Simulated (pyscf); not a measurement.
This saddle point was located with ωB97X-D3(BJ)/def2-SVP in PySCF.

```xyz
7

Cl     0.0812     0.4815     1.2831
Sn    -1.4110    -0.5475    -0.4787
Cl    -1.4195    -2.8075     0.1306
Cl    -3.5378     0.1631     0.1923
H      0.0150     0.4929    -1.3777
H      0.7286     0.9786    -0.1915
H      0.8170     1.0631    -1.1362
```

Surface: singlet, charge 0. Lowest wavenumbers (cm⁻¹): 1544i, 86, 107, 130, 139.

Problem. What reaction is this the transition state of?

Solution. Cl–SnH(Cl)–Cl + H₂ ⇌ HCl + Cl–Sn:–Cl [singlet] + H₂, a multi-bond step read from left to right: Cl–Sn, H–Sn, H–H broken and Cl–H, H–H formed. At ωB97M-D3(BJ)/def2-TZVP it lies +2.06 eV from the left side and +1.67 eV from the right (each side as separated species at their lowest minima found). On the product side the descent ends in a bound adduct (not fully relaxed), 0.39 eV under the separated species and 1.88 eV under the saddle at ωB97X-D3(BJ)/def2-TZVP. At ωB97X-D3(BJ)/def2-TZVP the barrier from the zero used here is 2.15 eV. One saddle was located; it need not be the lowest between these sides. Elements past Kr carry the def2 core potentials, without spin-orbit coupling.
